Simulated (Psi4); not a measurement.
**SiHCl (SMILES [SiH]Cl): BHLYP/cc-pVTZ**

What is the vertical singlet–triplet gap of SiHCl at BHLYP/cc-pVTZ? 

The results are computed with Psi4 1.11.

5 further runs of the same task are left out: 3 that didn't finish, 2 set aside as unsound or not needed.

**1. The structure to begin with**

The species is SiHCl (3 atoms), meant as a singlet with charge 0. As SMILES, `[SiH]Cl`. The shape is that of a PBE0-D4/def2-TZVP optimisation.

Bond lengths: Si1–Cl2 2.077 Å, Si1–H3 1.529 Å. Angles: Cl2–Si1–H3 94.7°.

**2. Energy and gradient at BHLYP/cc-pVTZ**

Input file job.json:

```json
{
 "schema_name": "qcschema_input",
 "schema_version": 1,
 "molecule": {
  "schema_name": "qcschema_molecule",
  "schema_version": 2,
  "symbols": ["Si", "Cl", "H"],
  "geometry": [-1.03613683, 1.07897693, -0.44202584, 2.41019449, 0.66673317, 1.39127306, -1.37407656, -1.7457101, -0.94924723],
  "molecular_charge": 0,
  "molecular_multiplicity": 1,
  "fix_symmetry": "c1"
 },
 "driver": "gradient",
 "model": {
  "method": "bhhlyp",
  "basis": "cc-pVTZ"
 },
 "keywords": {
  "puream": true,
  "e_convergence": 1e-09,
  "d_convergence": 1e-08,
  "scf_type": "pk",
  "dft_radial_points": 99,
  "dft_spherical_points": 590
 }
}
```

The run is started by

```sh
$ psi4 --qcschema job.json -n 1 --memory 2200MB
```

stdout:

```text
[...]
  Running in c1 symmetry.
[...]
  Nuclear repulsion =   68.835516131216565
[...]
  Multiplicity = 1
[...]
  Nalpha       = 16
  Nbeta        = 16
[...]
    Number of basis functions: 82
[...]
   @RKS iter   1:  -750.29567278103400   -3.67425e-01   2.88082e-03 ADIIS/DIIS
[...]
   @RKS iter  10:  -750.31480441463293   -1.34150e-11   7.67698e-09 DIIS
[...]
    Orbital Energies [Eh]
    ---------------------
    Doubly Occupied:
       1A   -102.814955     2A    -67.212558     3A     -9.885674
       4A     -7.534579     5A     -7.532849     6A     -7.531078
       7A     -5.660109     8A     -3.924643     9A     -3.921582
      10A     -3.917823    11A     -0.940250    12A     -0.580210
      13A     -0.441689    14A     -0.406773    15A     -0.398481
      16A     -0.293720
[...]
  @RKS Final Energy:  -750.31480441463293
   => Energetics <=
    Nuclear Repulsion Energy =             68.8355161312165649
    One-Electron Energy =               -1174.1537837384921659
    Two-Electron Energy =                 380.3973882750919415
    DFT Exchange-Correlation Energy =     -25.3939250824491793
    Empirical Dispersion Energy =           0.0000000000000000
    VV10 Nonlocal Energy =                  0.0000000000000000
    Total Energy =                       -750.3148044146328175
[...]
 Multipole Moments:
 ------------------------------------------------------------------------------------
     Multipole            Electronic (a.u.)      Nuclear  (a.u.)        Total (a.u.)
 ------------------------------------------------------------------------------------
 L = 1.  Multiply by 2.5417464519 to convert [e a0] to [Debye]
 Dipole X            :          1.7508144           -2.2079082           -0.4570937
 Dipole Y            :          1.1589753           -1.2013293           -0.0423540
 Dipole Z            :          0.0000000           -0.0000000            0.0000000
 Magnitude           :                                                    0.4590518
[...]
  -Total Gradient:
     Atom            X                  Y                   Z
    ------   -----------------  -----------------  -----------------
       1        0.003349500042     0.004486407380     0.000000000000
       2       -0.003207017300    -0.000154780989    -0.000000000000
       3       -0.000141603444    -0.004331439557    -0.000000000000
[...]
```

The result, in JSON:

```text
{
 "driver": "gradient",
 "model": {
  "method": "bhhlyp",
  "basis": "cc-pVTZ"
 },
 "success": true,
 "return_result": [0.003349500042078249, 0.004486407380226681, 1.0585558231414182e-14, -0.0032070172995338903, -0.00015478098884434167, -8.691183484754388e-14, -0.00014160344413025397, -0.004331439557012817, -1.1332337593949628e-15],
 "properties": {
  "calcinfo_nbasis": 82,
  "calcinfo_nmo": 82,
  "calcinfo_nalpha": 16,
  "calcinfo_nbeta": 16,
  "calcinfo_natom": 3,
  "nuclear_repulsion_energy": 68.83551613121656,
  "return_energy": -750.3148044146329,
  "return_gradient": [0.003349500042078249, 0.004486407380226681, 1.0585558231414182e-14, -0.0032070172995338903, -0.00015478098884434167, -8.691183484754388e-14, -0.00014160344413025397, -0.004331439557012817, -1.1332337593949628e-15],
  "scf_one_electron_energy": -1174.1537837384922,
  "scf_two_electron_energy": 380.39738827509194,
  "scf_xc_energy": -25.39392508244918,
  "scf_dipole_moment": [-0.45709374180397155, -0.04235395721394819, 2.8505262680288773e-15],
  "scf_total_energy": -750.3148044146329,
  "scf_total_gradient": [0.003349500042078249, 0.004486407380226681, 1.0585558231414182e-14, -0.0032070172995338903, -0.00015478098884434167, -8.691183484754388e-14, -0.00014160344413025397, -0.004331439557012817, -1.1332337593949628e-15],
  "scf_iterations": 10
 }
}
```

Wall time 75 s (1 thread of Intel Xeon at 2.50GHz (Skylake/Cascade Lake), shared host); peak memory 0.87 GiB.

**3. The triplet: a single-point energy at UBHLYP/cc-pVTZ**

Input file run.py:

```python
import psi4

psi4.set_memory(2200000000)
psi4.set_num_threads(1)
psi4.core.set_output_file('psi4.out', False)

mol = psi4.geometry("""
0 3
Si    -1.03613683     1.07897693    -0.44202584
Cl     2.41019449     0.66673317     1.39127306
H     -1.37407656    -1.74571010    -0.94924723
units bohr
symmetry c1
no_reorient
no_com
""")

psi4.set_options({
    'basis': 'cc-pVTZ',
    'reference': 'uks',
    'puream': True,
    'e_convergence': 1e-09,
    'd_convergence': 1e-08,
    'scf_type': 'pk',
    'dft_radial_points': 99,
    'dft_spherical_points': 590,
    'maxiter': 100,
})

e, wfn = psi4.energy('bhhlyp', molecule=mol, return_wfn=True)
psi4.oeprop(wfn, 'MAYER_INDICES', 'QUADRUPOLE', 'DIPOLE', title='BHHLYP')
print('E =', round(e, 9))
```

The run is started by

```sh
$ python run.py
```

psi4.out:

```text
[...]
  Running in c1 symmetry.
[...]
  Nuclear repulsion =   68.835516131216565
[...]
  Multiplicity = 3
[...]
  Nalpha       = 17
  Nbeta        = 15
[...]
    Number of basis functions: 82
[...]
   @UKS iter   1:  -750.22864328346486   -3.00396e-01   2.93501e-03 ADIIS/DIIS
[...]
   @UKS iter  13:  -750.25415025462439   -1.30740e-11   8.24339e-09 DIIS
[...]
   @S^2 Observed:                2.006716598E+00
[...]
    Orbital Energies [Eh]
    ---------------------
    Alpha Occupied:
       1A   -102.818334     2A    -67.215619     3A     -9.888345
       4A     -7.538953     5A     -7.534931     6A     -7.534589
       7A     -5.665121     8A     -3.931696     9A     -3.929677
      10A     -3.925443    11A     -0.945211    12A     -0.609023
      13A     -0.458089    14A     -0.415549    15A     -0.411098
      16A     -0.346462    17A     -0.234491
    Alpha Virtual:
      18A      0.016687    19A      0.067581    20A      0.174103
      21A      0.210550    22A      0.217435    23A      0.235912
      24A      0.244612    25A      0.251139    26A      0.277596
[...]
  @UKS Final Energy:  -750.25415025462439
   => Energetics <=
    Nuclear Repulsion Energy =             68.8355161312165649
    One-Electron Energy =               -1174.0288241566870511
    Two-Electron Energy =                 380.3216758853192800
    DFT Exchange-Correlation Energy =     -25.3825181144730792
    Empirical Dispersion Energy =           0.0000000000000000
    VV10 Nonlocal Energy =                  0.0000000000000000
    Total Energy =                       -750.2541502546242782
[...]
 Multipole Moments:
 ------------------------------------------------------------------------------------
     Multipole            Electronic (a.u.)      Nuclear  (a.u.)        Total (a.u.)
 ------------------------------------------------------------------------------------
 L = 1.  Multiply by 2.5417464519 to convert [e a0] to [Debye]
 Dipole X            :        -25.6162747           25.0933142           -0.5229606
 Dipole Y            :        -24.5684446           24.6944308            0.1259862
 Dipole Z            :        -16.7849759           16.5140330           -0.2709429
 Magnitude           :                                                    0.6023042
 L = 2.  Multiply by 1.3450342976 to convert [e a0^2] to [Debye ang]
 Quadrupole XX       :       -135.6421084          115.6718370          -19.9702714
 Quadrupole XY       :        -14.8676523           14.0654534           -0.8021988
[...]
```

Standard output:

```text
E = -750.254150255
```

Wall time 33 s (1 thread of Intel Xeon at 2.50GHz (Skylake/Cascade Lake), shared host); peak memory 0.87 GiB.

**4. What came out**

Level: BHLYP/cc-pVTZ.

| quantity | value |
| --- | --- |
| singlet: total energy | -750.31480 Eh |
| singlet: dipole moment | 1.17 D |
| singlet: HOMO energy | -7.99 eV |
| singlet: LUMO energy | -2.02 eV |
| singlet: HOMO–LUMO gap | 5.97 eV |
| singlet: largest force on an atom | 0.288 eV/Å |
| triplet: total energy | -750.25415 Eh |
| triplet: dipole moment | 1.53 D |
| triplet: HOMO energy (highest over α and β) | -6.38 eV |
| triplet: LUMO energy (lowest over α and β) | -3.70 eV |
| triplet: ⟨S²⟩ | 2.007 |
| vertical energy of the triplet above the singlet | 1.650 eV |

**Reading.** At this shape the triplet lies 1.65 eV (38 kcal/mol) above the singlet. The largest force (singlet) is 0.29 eV/Å: the shape isn't a stationary point for this species at this level.
